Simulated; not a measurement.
Results of PBEsol+SOC (PAW) for zinc-blende AlSb.

Numerical settings: plane-wave cutoff 520 eV, 10×10×10 k mesh, PAW data made under PBE.

Computed at the level's own relaxed cell.

Hill averages of the elastic tensor: K = 53.6 GPa, G = 28.9 GPa. Volume 29.177 Å³/atom, mean atomic mass 74.371 u.

Work out the density, the sound velocities of a polycrystal and the elastic Debye temperature at this level.

ρ = 1.66054 × 74.371/29.177 = 4.233 g/cm³. v_l = √[(K + 4G/3)/ρ] = 4.665 km/s and v_t = √(G/ρ) = 2.613 km/s. The mean follows from 3/v_m³ = 1/v_l³ + 2/v_t³: v_m = 2.908 km/s. Θ_D = (ħ/k_B) v_m (6π²/V)^(1/3) = 76.38 K Å s/km × 2.908 × 1.2661 Å⁻¹ = 281 K, counting all atoms of the cell.
